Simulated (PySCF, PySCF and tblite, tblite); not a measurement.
# C₄H₆O₂: conformers and averaged spectra

Which conformers does C₄H₆O₂ (`C=CC(=O)OC`) populate, and what do their averaged NMR parameters look like?

Programs: PySCF 2.14.0 with density-fitted response routines of our own, and tblite 0.8.0. All values are computed, except where a source is named. Atoms count from 0 throughout.

## 1. The molecule as given

12 atoms, charge 0, multiplicity 1; geometry from: MMFF94s geometry.

Bonds of the start (Å): C0–C1 1.35, C0–H6 1.09, C0–H7 1.08, C1–C2 1.46, C1–H8 1.10, C2–O3 1.24, C2–O4 1.37, C5–H10 1.09, C5–H11 1.09, C5–H9 1.09, O4–C5 1.43.

## 2. GFN2-xTB relaxation, conformer 1

The job: settings as JSON, then the geometry in Å.

```
{"job": {"xc": "GFN2-xTB", "basis": "xTB", "kind": "relax"}, "charge": 0, "multiplicity": 1}
C      2.495600    -0.148500    -0.195400
C      1.292000    -0.457200     0.321800
C      0.063400     0.149200    -0.178400
O     -0.009400     0.973900    -1.096600
O     -0.986100    -0.350300     0.538700
C     -2.260100     0.166900     0.129900
H      2.577600     0.570700    -1.013600
H      3.404900    -0.592000     0.186500
H      1.211300    -1.175500     1.145000
H     -2.467500    -0.090300    -0.906500
H     -3.024100    -0.295900     0.760100
H     -2.296400     1.248300     0.282400
```

Run with:

```console
OMP_NUM_THREADS=1 python ens_run.py task.json out
```

One launch serves the whole session.

The program printed:

```text
step      E/eV     max force
  0    -536.60734    2.526
  1    -536.66603    2.532
  2    -536.70748    0.399
  3    -536.71253    0.238
  4    -536.71602    0.177
  5    -536.71839    0.137
  6    -536.72121    0.087
  7    -536.72166    0.053
  8    -536.72190    0.033
  9    -536.72190    0.033
 10    -536.72198    0.026
 11    -536.72210    0.043
 12    -536.72214    0.030
 13    -536.72219    0.031
 14    -536.72228    0.031
 15    -536.72234    0.030
 16    -536.72245    0.036
 17    -536.72251    0.028
 18    -536.72254    0.014
 19    -536.72255    0.012
 20    -536.72257    0.013
 21    -536.72259    0.014
 22    -536.72262    0.013
 23    -536.72264    0.013
 24    -536.72267    0.016
 25    -536.72270    0.023
 26    -536.72273    0.021
 27    -536.72274    0.011
 28    -536.72274    0.005
 29    -536.72275    0.005
 30    -536.72275    0.006
 31    -536.72276    0.006
 32    -536.72276    0.005
 33    -536.72276    0.004
```

Relaxing gained 0.115 eV and moved the atoms by 0.03 Å on average (rms).

**GFN2-xTB relaxation, conformer 2**

The job: settings as JSON, then the geometry in Å.

```
{"job": {"xc": "GFN2-xTB", "basis": "xTB", "kind": "relax"}, "charge": 0, "multiplicity": 1}
C     -2.181100     0.235500    -0.166100
C     -1.393900    -0.599200     0.491700
C      0.098700    -0.575700     0.483200
O      0.763000    -1.363800     1.103800
O      0.558000     0.424000    -0.299400
C      1.978900     0.496400    -0.362500
H     -1.799000     1.037200    -0.796200
H     -3.262200     0.149200    -0.089300
H     -1.802700    -1.393000     1.122200
H      2.391700     0.690200     0.639800
H      2.396100    -0.426800    -0.780400
H      2.253600     1.325200    -1.013800
```

The program printed:

```text
step      E/eV     max force
  0    -536.64479    1.054
  1    -536.66733    0.751
  2    -536.67914    0.221
  3    -536.68157    0.181
  4    -536.68580    0.189
  5    -536.68802    0.164
  6    -536.68881    0.053
  7    -536.68899    0.027
  8    -536.68899    0.027
  9    -536.68906    0.024
 10    -536.68924    0.032
 11    -536.68930    0.039
 12    -536.68937    0.029
 13    -536.68948    0.032
 14    -536.68957    0.041
 15    -536.68968    0.038
 16    -536.68975    0.034
 17    -536.68979    0.015
 18    -536.68982    0.015
 19    -536.68986    0.019
 20    -536.68991    0.021
 21    -536.68994    0.016
 22    -536.68997    0.012
 23    -536.68999    0.017
 24    -536.69002    0.016
 25    -536.69003    0.010
 26    -536.69004    0.010
 27    -536.69006    0.011
 28    -536.69007    0.010
 29    -536.69008    0.012
 30    -536.69009    0.009
 31    -536.69010    0.007
 32    -536.69010    0.007
 33    -536.69011    0.005
 34    -536.69011    0.005
 35    -536.69011    0.003
```

The energy fell by 0.045 eV, and the atoms moved 0.03 Å (root mean square).

## 3. Shieldings, conformer 1: B97-2/pcSseg-1 in chloroform

The job: settings as JSON, then the geometry in Å.

```
{"job": {"xc": "B97-2", "basis": "pcSseg-1", "solvent": "chloroform", "kind": "nmr", "pop": true}, "charge": 0, "multiplicity": 1}
C      2.489270    -0.147494    -0.191144
C      1.317147    -0.468445     0.336300
C      0.062836     0.134494    -0.163172
O     -0.024823     0.939018    -1.056600
O     -0.995749    -0.334910     0.517004
C     -2.262239     0.172529     0.126943
H      2.541149     0.564289    -0.999228
H      3.414746    -0.573365     0.156442
H      1.204294    -1.173495     1.145687
H     -2.458959    -0.062834    -0.921223
H     -2.994922    -0.307538     0.770441
H     -2.291551     1.257065     0.252523
```

The program printed:

```text
coarse grid: 10240 points
cycle   1  E = -306.1401417154  dE =  8.836e-01  |g| = 8.753e-01  |ddm| = 3.040e+00
cycle   2  E = -305.8520156686  dE =  2.881e-01  |g| = 1.518e+00  |ddm| = 1.610e+00
cycle   3  E = -306.2694865960  dE = -4.175e-01  |g| = 2.383e-01  |ddm| = 1.182e+00
cycle   4  E = -306.2796022676  dE = -1.012e-02  |g| = 7.974e-02  |ddm| = 1.898e-01
cycle   5  E = -306.2806020628  dE = -9.998e-04  |g| = 2.070e-02  |ddm| = 4.977e-02
cycle   6  E = -306.2806990547  dE = -9.699e-05  |g| = 3.859e-03  |ddm| = 1.656e-02
cycle   7  E = -306.2807020461  dE = -2.991e-06  |g| = 1.169e-03  |ddm| = 3.163e-03
final grid: 99480 points
cycle   8  E = -306.3353032581  dE = -4.215e-05  |g| = 6.627e-03  |ddm| = 2.328e-02
cycle   9  E = -306.3352945096  dE =  8.748e-06  |g| = 9.710e-03  |ddm| = 1.024e-02
cycle  10  E = -306.3353106026  dE = -1.609e-05  |g| = 8.645e-04  |ddm| = 6.135e-03
cycle  11  E = -306.3353107334  dE = -1.308e-07  |g| = 3.303e-04  |ddm| = 6.920e-04
cycle  12  E = -306.3353107495  dE = -1.613e-08  |g| = 1.607e-04  |ddm| = 2.707e-04
cycle  13  E = -306.3353107543  dE = -4.787e-09  |g| = 1.844e-05  |ddm| = 1.074e-04
cycle  14  E = -306.3353107544  dE = -6.628e-11  |g| = 7.597e-06  |ddm| = 1.797e-05
converged SCF energy = -306.3353107544

GIAO shielding tensors (ppm)
atom      isotropic    diamagn.    paramagn.     s11        s22        s33       span
  0 C       46.937     253.408    -206.471    -75.547     42.007    174.352    249.899
  1 C       53.659     255.382    -201.722    -54.951     71.716    144.213    199.164
  2 C       14.319     251.658    -237.339    -75.136     47.745     70.347    145.482
  3 O      -44.631     405.147    -449.778   -283.574   -192.424    342.105    625.679
  4 O      138.406     401.591    -263.185    -40.902    226.506    229.614    270.515
  5 C      132.296     244.273    -111.978    103.404    116.868    176.615     73.211
  6 H       24.826      30.839      -6.013     21.468     24.308     28.702      7.233
  7 H       25.400      28.014      -2.614     22.763     25.158     28.280      5.516
  8 H       25.445      31.647      -6.202     23.461     23.716     29.157      5.696
  9 H       27.758      29.163      -1.405     24.282     25.657     33.335      9.053
 10 H       27.855      28.138      -0.283     24.196     26.455     32.914      8.718
 11 H       27.758      29.162      -1.403     24.280     25.654     33.341      9.061
```

Run time: 8.6 s. Hardware: 1 thread of Arm Neoverse V2, shared host; peak memory 0.68 GiB.

In short: HOMO -7.96 eV, LUMO -1.40 eV; dipole 1.87 D.

## 4. Single-point energy, conformer 1: PBE0/def2-TZVP in chloroform

The job, as its differences from that of step 3:

```diff
@@ -1,2 +1,2 @@
-{"job": {"xc": "B97-2", "basis": "pcSseg-1", "solvent": "chloroform", "kind": "nmr", "pop": true}, "charge": 0, "multiplicity": 1}
+{"job": {"xc": "PBE0", "basis": "def2-TZVP", "solvent": "chloroform", "kind": "sp"}, "charge": 0, "multiplicity": 1}
 C      2.489270    -0.147494    -0.191144
```

The program printed:

```text
coarse grid: 10240 points
cycle   1  E = -306.1188228570  dE =  8.996e-01  |g| = 8.628e-01  |ddm| = 2.608e+00
cycle   2  E = -305.8543458894  dE =  2.645e-01  |g| = 1.489e+00  |ddm| = 1.641e+00
cycle   3  E = -306.2445449857  dE = -3.902e-01  |g| = 2.183e-01  |ddm| = 1.224e+00
cycle   4  E = -306.2526780240  dE = -8.133e-03  |g| = 8.050e-02  |ddm| = 1.653e-01
cycle   5  E = -306.2536689249  dE = -9.909e-04  |g| = 2.145e-02  |ddm| = 4.900e-02
cycle   6  E = -306.2537694107  dE = -1.005e-04  |g| = 3.744e-03  |ddm| = 1.397e-02
cycle   7  E = -306.2537721399  dE = -2.729e-06  |g| = 1.060e-03  |ddm| = 2.815e-03
final grid: 99480 points
cycle   8  E = -306.2448985354  dE = -4.161e-05  |g| = 1.212e-02  |ddm| = 5.398e-02
cycle   9  E = -306.2448657693  dE =  3.277e-05  |g| = 1.825e-02  |ddm| = 1.607e-02
cycle  10  E = -306.2449243861  dE = -5.862e-05  |g| = 1.824e-03  |ddm| = 1.035e-02
cycle  11  E = -306.2449249540  dE = -5.679e-07  |g| = 4.917e-04  |ddm| = 1.229e-03
cycle  12  E = -306.2449249892  dE = -3.517e-08  |g| = 2.054e-04  |ddm| = 3.730e-04
cycle  13  E = -306.2449249975  dE = -8.298e-09  |g| = 2.756e-05  |ddm| = 1.311e-04
cycle  14  E = -306.2449249976  dE = -1.464e-10  |g| = 8.672e-06  |ddm| = 2.593e-05
converged SCF energy = -306.2449249976
```

Run time: 8.6 s. Hardware: 1 thread of Arm Neoverse V2, shared host; peak memory 0.78 GiB.

This run: HOMO -8.24 eV, LUMO -1.38 eV; dipole 2.00 D.

## 5. Shieldings, conformer 2: B97-2/pcSseg-1 in chloroform

The job: settings as JSON, then the geometry in Å.

```
{"job": {"xc": "B97-2", "basis": "pcSseg-1", "solvent": "chloroform", "kind": "nmr", "pop": false}, "charge": 0, "multiplicity": 1}
C     -2.176228     0.235267    -0.162105
C     -1.401678    -0.607936     0.504157
C      0.076473    -0.571620     0.477910
O      0.778796    -1.341903     1.085668
O      0.563413     0.411613    -0.294880
C      1.977915     0.499814    -0.362052
H     -1.756161     1.014048    -0.775874
H     -3.250543     0.173831    -0.115177
H     -1.804517    -1.395715     1.124538
H      2.395643     0.672336     0.632171
H      2.397926    -0.426042    -0.760963
H      2.200158     1.335621    -1.020522
```

The program printed:

```text
coarse grid: 10240 points
cycle   1  E = -306.1389159258  dE =  8.844e-01  |g| = 8.755e-01  |ddm| = 3.060e+00
cycle   2  E = -305.8578332186  dE =  2.811e-01  |g| = 1.506e+00  |ddm| = 1.574e+00
cycle   3  E = -306.2685463768  dE = -4.107e-01  |g| = 2.341e-01  |ddm| = 1.143e+00
cycle   4  E = -306.2784027552  dE = -9.856e-03  |g| = 7.830e-02  |ddm| = 1.970e-01
cycle   5  E = -306.2793578767  dE = -9.551e-04  |g| = 2.082e-02  |ddm| = 5.021e-02
cycle   6  E = -306.2794538017  dE = -9.593e-05  |g| = 4.413e-03  |ddm| = 1.677e-02
cycle   7  E = -306.2794574599  dE = -3.658e-06  |g| = 1.792e-03  |ddm| = 3.809e-03
final grid: 99480 points
cycle   8  E = -306.3343253739  dE = -4.068e-05  |g| = 6.453e-03  |ddm| = 2.255e-02
cycle   9  E = -306.3343152196  dE =  1.015e-05  |g| = 9.828e-03  |ddm| = 9.884e-03
cycle  10  E = -306.3343325846  dE = -1.736e-05  |g| = 9.532e-04  |ddm| = 6.090e-03
cycle  11  E = -306.3343327482  dE = -1.636e-07  |g| = 3.463e-04  |ddm| = 7.827e-04
cycle  12  E = -306.3343327660  dE = -1.781e-08  |g| = 1.510e-04  |ddm| = 2.792e-04
cycle  13  E = -306.3343327703  dE = -4.291e-09  |g| = 2.260e-05  |ddm| = 1.077e-04
cycle  14  E = -306.3343327704  dE = -1.021e-10  |g| = 9.809e-06  |ddm| = 2.199e-05
converged SCF energy = -306.3343327704

GIAO shielding tensors (ppm)
atom      isotropic    diamagn.    paramagn.     s11        s22        s33       span
  0 C       47.340     255.167    -207.827    -75.924     45.768    172.176    248.100
  1 C       52.304     254.749    -202.445    -52.223     71.247    137.888    190.111
  2 C       15.793     252.135    -236.341    -75.498     46.992     75.886    151.385
  3 O      -80.137     404.485    -484.623   -339.073   -209.703    308.365    647.438
  4 O      158.624     402.989    -244.364    -30.128    250.021    255.981    286.109
  5 C      132.394     244.203    -111.809    102.997    117.481    176.703     73.706
  6 H       24.960      32.137      -7.177     21.881     23.930     29.070      7.189
  7 H       25.321      27.853      -2.532     22.786     25.076     28.100      5.314
  8 H       25.555      29.986      -4.431     23.639     24.426     28.600      4.962
  9 H       27.780      29.178      -1.398     24.244     25.592     33.504      9.260
 10 H       27.778      29.227      -1.450     24.243     25.591     33.498      9.255
 11 H       27.821      28.827      -1.006     24.067     26.445     32.951      8.884
```

Run time: 7.4 s. Hardware: 1 thread of Arm Neoverse V2, shared host; peak memory 0.69 GiB.

Key values: HOMO -7.94 eV, LUMO -1.40 eV; dipole 2.73 D.

## 6. Single-point energy, conformer 2: PBE0/def2-TZVP in chloroform

The job, as its differences from that of step 5:

```diff
@@ -1,2 +1,2 @@
-{"job": {"xc": "B97-2", "basis": "pcSseg-1", "solvent": "chloroform", "kind": "nmr", "pop": false}, "charge": 0, "multiplicity": 1}
+{"job": {"xc": "PBE0", "basis": "def2-TZVP", "solvent": "chloroform", "kind": "sp"}, "charge": 0, "multiplicity": 1}
 C     -2.176228     0.235267    -0.162105
```

The program printed:

```text
coarse grid: 10240 points
cycle   1  E = -306.1179098745  dE =  9.002e-01  |g| = 8.624e-01  |ddm| = 2.592e+00
cycle   2  E = -305.8602421167  dE =  2.577e-01  |g| = 1.477e+00  |ddm| = 1.593e+00
cycle   3  E = -306.2435825067  dE = -3.833e-01  |g| = 2.145e-01  |ddm| = 1.162e+00
cycle   4  E = -306.2515399337  dE = -7.957e-03  |g| = 7.951e-02  |ddm| = 1.726e-01
cycle   5  E = -306.2525073290  dE = -9.674e-04  |g| = 2.138e-02  |ddm| = 5.124e-02
cycle   6  E = -306.2526055802  dE = -9.825e-05  |g| = 3.976e-03  |ddm| = 1.377e-02
cycle   7  E = -306.2526084623  dE = -2.882e-06  |g| = 1.494e-03  |ddm| = 3.112e-03
final grid: 99480 points
cycle   8  E = -306.2439907953  dE = -4.170e-05  |g| = 1.189e-02  |ddm| = 5.034e-02
cycle   9  E = -306.2439572753  dE =  3.352e-05  |g| = 1.815e-02  |ddm| = 1.498e-02
cycle  10  E = -306.2440157149  dE = -5.844e-05  |g| = 2.070e-03  |ddm| = 9.916e-03
cycle  11  E = -306.2440164534  dE = -7.385e-07  |g| = 4.879e-04  |ddm| = 1.321e-03
cycle  12  E = -306.2440164873  dE = -3.391e-08  |g| = 1.931e-04  |ddm| = 3.862e-04
cycle  13  E = -306.2440164948  dE = -7.427e-09  |g| = 3.059e-05  |ddm| = 1.365e-04
cycle  14  E = -306.2440164950  dE = -1.933e-10  |g| = 1.021e-05  |ddm| = 3.086e-05
converged SCF energy = -306.2440164950
```

It took 8.7 s on 1 thread of Arm Neoverse V2, shared host; peak memory 0.8 GiB.

Key values: HOMO -8.23 eV, LUMO -1.38 eV; dipole 2.80 D.

## 7. Couplings, conformer 1: B3LYP/6-31G*+pcJ-1

The job: settings as JSON, then the geometry in Å.

```
{"job": {"xc": "B3LYP", "basis": {"default": "6-31G*", "H": "pcJ-1"}, "nuclei": ["H", "F", "P", "Si", "B"], "kind": "j"}, "charge": 0, "multiplicity": 1}
C      2.489270    -0.147494    -0.191144
C      1.317147    -0.468445     0.336300
C      0.062836     0.134494    -0.163172
O     -0.024823     0.939018    -1.056600
O     -0.995749    -0.334910     0.517004
C     -2.262239     0.172529     0.126943
H      2.541149     0.564289    -0.999228
H      3.414746    -0.573365     0.156442
H      1.204294    -1.173495     1.145687
H     -2.458959    -0.062834    -0.921223
H     -2.994922    -0.307538     0.770441
H     -2.291551     1.257065     0.252523
```

The program printed:

```text
coarse grid: 10240 points
cycle   1  E = -306.3575859456  dE =  9.103e-01  |g| = 9.198e-01  |ddm| = 3.178e+00
cycle   2  E = -305.9307686098  dE =  4.268e-01  |g| = 1.738e+00  |ddm| = 2.096e+00
cycle   3  E = -306.5001013860  dE = -5.693e-01  |g| = 3.325e-01  |ddm| = 1.601e+00
cycle   4  E = -306.5212898681  dE = -2.119e-02  |g| = 9.816e-02  |ddm| = 3.096e-01
cycle   5  E = -306.5228727167  dE = -1.583e-03  |g| = 2.955e-02  |ddm| = 7.875e-02
cycle   6  E = -306.5230840455  dE = -2.113e-04  |g| = 4.847e-03  |ddm| = 2.720e-02
cycle   7  E = -306.5230888104  dE = -4.765e-06  |g| = 1.934e-03  |ddm| = 5.418e-03
final grid: 99480 points
cycle   8  E = -306.4721641565  dE = -2.113e-05  |g| = 7.089e-03  |ddm| = 1.779e-02
cycle   9  E = -306.4721478678  dE =  1.629e-05  |g| = 1.104e-02  |ddm| = 1.416e-02
cycle  10  E = -306.4721758434  dE = -2.798e-05  |g| = 2.003e-03  |ddm| = 9.654e-03
cycle  11  E = -306.4721766455  dE = -8.021e-07  |g| = 3.821e-04  |ddm| = 1.606e-03
cycle  12  E = -306.4721766704  dE = -2.481e-08  |g| = 1.463e-04  |ddm| = 3.932e-04
cycle  13  E = -306.4721766748  dE = -4.422e-09  |g| = 4.762e-05  |ddm| = 1.397e-04
cycle  14  E = -306.4721766753  dE = -5.069e-10  |g| = 1.182e-05  |ddm| = 4.115e-05
converged SCF energy = -306.4721766753

Indirect spin-spin couplings (Hz)
  i      j    bonds     total        FC       PSO       DSO        SD
  6 H    7 H    2      0.248     1.061     2.793    -3.606         -
  6 H    8 H    3     17.223    18.836     1.656    -3.269         -
  6 H    9 H    6     -0.448    -0.215     0.440    -0.673         -
  6 H   10 H    6     -0.311     0.058     0.741    -1.110         -
  6 H   11 H    6     -0.449    -0.216     0.439    -0.672         -
  7 H    8 H    3     11.376    11.901     0.293    -0.817         -
  7 H    9 H    6     -0.603    -0.260     0.658    -1.001         -
  7 H   10 H    6     -0.202     0.125     0.657    -0.984         -
  7 H   11 H    6     -0.604    -0.261     0.658    -1.001         -
  8 H    9 H    5     -0.262     0.116     0.850    -1.228         -
  8 H   10 H    5     -0.215    -0.004     0.561    -0.772         -
  8 H   11 H    5     -0.261     0.116     0.850    -1.228         -
  9 H   10 H    2    -10.962   -10.313     2.069    -2.718         -
  9 H   11 H    2    -13.312   -12.840     1.868    -2.340         -
 10 H   11 H    2    -10.914   -10.263     2.071    -2.723         -
```

Run time: 7.5 s. Hardware: 1 thread of Arm Neoverse V2, shared host; peak memory 0.76 GiB.

In short: HOMO -7.45 eV, LUMO -1.18 eV; dipole 1.54 D.

## 8. Couplings, conformer 2: B3LYP/6-31G*+pcJ-1

The job: settings as JSON, then the geometry in Å.

```
{"job": {"xc": "B3LYP", "basis": {"default": "6-31G*", "H": "pcJ-1"}, "nuclei": ["H", "F", "P", "Si", "B"], "kind": "j"}, "charge": 0, "multiplicity": 1}
C     -2.176228     0.235267    -0.162105
C     -1.401678    -0.607936     0.504157
C      0.076473    -0.571620     0.477910
O      0.778796    -1.341903     1.085668
O      0.563413     0.411613    -0.294880
C      1.977915     0.499814    -0.362052
H     -1.756161     1.014048    -0.775874
H     -3.250543     0.173831    -0.115177
H     -1.804517    -1.395715     1.124538
H      2.395643     0.672336     0.632171
H      2.397926    -0.426042    -0.760963
H      2.200158     1.335621    -1.020522
```

The program printed:

```text
coarse grid: 10240 points
cycle   1  E = -306.3559641021  dE =  9.117e-01  |g| = 9.203e-01  |ddm| = 3.190e+00
cycle   2  E = -305.9380384758  dE =  4.179e-01  |g| = 1.721e+00  |ddm| = 2.025e+00
cycle   3  E = -306.4991602450  dE = -5.611e-01  |g| = 3.280e-01  |ddm| = 1.534e+00
cycle   4  E = -306.5200513982  dE = -2.089e-02  |g| = 9.726e-02  |ddm| = 3.139e-01
cycle   5  E = -306.5215795724  dE = -1.528e-03  |g| = 3.079e-02  |ddm| = 8.028e-02
cycle   6  E = -306.5218004887  dE = -2.209e-04  |g| = 7.098e-03  |ddm| = 2.952e-02
cycle   7  E = -306.5218109424  dE = -1.045e-05  |g| = 3.135e-03  |ddm| = 7.610e-03
cycle   8  E = -306.5218133203  dE = -2.378e-06  |g| = 6.667e-04  |ddm| = 2.612e-03
final grid: 99480 points
cycle   9  E = -306.4711112990  dE = -2.287e-05  |g| = 6.183e-03  |ddm| = 1.727e-02
cycle  10  E = -306.4711034376  dE =  7.861e-06  |g| = 8.633e-03  |ddm| = 1.135e-02
cycle  11  E = -306.4711199686  dE = -1.653e-05  |g| = 2.264e-03  |ddm| = 7.650e-03
cycle  12  E = -306.4711209737  dE = -1.005e-06  |g| = 3.374e-04  |ddm| = 1.793e-03
cycle  13  E = -306.4711209926  dE = -1.890e-08  |g| = 1.135e-04  |ddm| = 3.265e-04
cycle  14  E = -306.4711209949  dE = -2.307e-09  |g| = 3.263e-05  |ddm| = 1.006e-04
cycle  15  E = -306.4711209952  dE = -2.397e-10  |g| = 7.167e-06  |ddm| = 2.788e-05
converged SCF energy = -306.4711209952

Indirect spin-spin couplings (Hz)
  i      j    bonds     total        FC       PSO       DSO        SD
  6 H    7 H    2      0.019     0.789     2.755    -3.525         -
  6 H    8 H    3     17.364    18.959     1.665    -3.261         -
  6 H    9 H    6     -0.430    -0.158     0.574    -0.846         -
  6 H   10 H    6     -0.430    -0.158     0.574    -0.845         -
  7 H    8 H    3     11.896    12.404     0.249    -0.756         -
  7 H    9 H    6     -0.552    -0.161     0.758    -1.149         -
  7 H   10 H    6     -0.552    -0.161     0.758    -1.149         -
  7 H   11 H    6     -0.298     0.029     0.666    -0.993         -
  8 H    9 H    5     -0.405    -0.006     0.821    -1.220         -
  8 H   10 H    5     -0.405    -0.006     0.821    -1.221         -
  8 H   11 H    5     -0.167     0.335     1.042    -1.543         -
  9 H   10 H    2    -13.092   -12.623     1.856    -2.325         -
  9 H   11 H    2    -10.892   -10.246     2.056    -2.701         -
 10 H   11 H    2    -10.887   -10.241     2.056    -2.702         -
```

Run time: 7.6 s. Hardware: 1 thread of Arm Neoverse V2, shared host; peak memory 0.76 GiB.

In short: HOMO -7.43 eV, LUMO -1.20 eV; dipole 2.12 D.

(Part 1 of 2 ends here.)
